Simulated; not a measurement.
Born–Oppenheimer molecular dynamics of C4H11NO (17 atoms, charge 0, multiplicity 1). It goes on from the last frame of an earlier run, with new velocities.

Level of theory: RKS BHLYP-D4/STO-3G.

```yaml
ensemble: NVT, Nosé–Hoover chain
time_step: 1 fs
steps_asked: 166
set_temperature: 500 K
thermostat: time constant 1 fs, chain length 1
seed: 316730
```

First frame:

```xyz
17
Properties=species:S:1:pos:R:3
C -0.128 -2.182 -0.365
C 0.981 -1.115 -0.054
C 0.426 0.210 0.493
O 1.389 1.071 1.209
N -0.254 1.030 -0.618
C -1.199 2.024 -0.025
H 0.262 -3.129 -0.728
H -0.827 -1.779 -1.093
H -0.645 -2.401 0.563
H 1.491 -0.968 -0.972
H 1.632 -1.504 0.715
H -0.315 -0.065 1.279
H 2.150 1.118 0.546
H -0.876 0.344 -1.108
H -1.660 2.654 -0.792
H -1.994 1.548 0.582
H -0.653 2.696 0.647
```

(1) What does the run give?

(2) What happens to the structure?

(3) How do temperature and energy run in time?

Answers

(1) All steps were run.

| Quantity | Value |
| --- | --- |
| steps done | 166 |
| time covered | 166 fs |
| mean temperature over the second half | 500 K |
| spread of the potential energy over the second half | 12.4 meV per atom |
| mean potential energy of the second half above the start | 41.5 meV per atom |

The conserved energy stayed within 3.3 meV per atom of its start (net change 1.4 meV per atom), so there is no drift, though single steps change it by up to 33 meV in the whole system, a sign of fast motions only just resolved. A run of 0.17 ps of so small a system gives no equilibrium averages. Limits of this set-up: minimal basis.

(2) The same pairs are bonded in the first frame and the last. Pairs count as bonded within 1.25 times the sum of covalent radii (0.12 Å more for H–H). Another seed would give other details.

(3) 
```json
{"time (fs)": "0", "T (K)": "500", "potential energy less start (eV)": "0.000", "conserved less start (meV/atom)": "0.00"}
{"time (fs)": "9", "T (K)": "388", "potential energy less start (eV)": "0.368", "conserved less start (meV/atom)": "0.71"}
{"time (fs)": "18", "T (K)": "381", "potential energy less start (eV)": "0.747", "conserved less start (meV/atom)": "2.49"}
{"time (fs)": "27", "T (K)": "444", "potential energy less start (eV)": "1.333", "conserved less start (meV/atom)": "2.74"}
{"time (fs)": "36", "T (K)": "547", "potential energy less start (eV)": "0.671", "conserved less start (meV/atom)": "0.93"}
{"time (fs)": "45", "T (K)": "476", "potential energy less start (eV)": "0.905", "conserved less start (meV/atom)": "2.27"}
{"time (fs)": "54", "T (K)": "362", "potential energy less start (eV)": "1.345", "conserved less start (meV/atom)": "3.29"}
{"time (fs)": "63", "T (K)": "570", "potential energy less start (eV)": "0.832", "conserved less start (meV/atom)": "0.97"}
{"time (fs)": "72", "T (K)": "664", "potential energy less start (eV)": "0.848", "conserved less start (meV/atom)": "1.99"}
{"time (fs)": "81", "T (K)": "378", "potential energy less start (eV)": "0.813", "conserved less start (meV/atom)": "2.18"}
{"time (fs)": "90", "T (K)": "368", "potential energy less start (eV)": "0.410", "conserved less start (meV/atom)": "0.90"}
{"time (fs)": "99", "T (K)": "666", "potential energy less start (eV)": "0.663", "conserved less start (meV/atom)": "1.10"}
{"time (fs)": "108", "T (K)": "675", "potential energy less start (eV)": "0.721", "conserved less start (meV/atom)": "1.72"}
{"time (fs)": "117", "T (K)": "362", "potential energy less start (eV)": "0.608", "conserved less start (meV/atom)": "1.20"}
{"time (fs)": "126", "T (K)": "446", "potential energy less start (eV)": "0.914", "conserved less start (meV/atom)": "1.78"}
{"time (fs)": "135", "T (K)": "770", "potential energy less start (eV)": "0.552", "conserved less start (meV/atom)": "1.06"}
{"time (fs)": "144", "T (K)": "673", "potential energy less start (eV)": "0.667", "conserved less start (meV/atom)": "1.34"}
{"time (fs)": "153", "T (K)": "350", "potential energy less start (eV)": "1.046", "conserved less start (meV/atom)": "2.01"}
{"time (fs)": "162", "T (K)": "338", "potential energy less start (eV)": "0.725", "conserved less start (meV/atom)": "1.51"}
```

Time of the run: 8.4 min on 1 thread of Arm Neoverse V1, with other jobs on the host, peak memory 0.096 GiB.
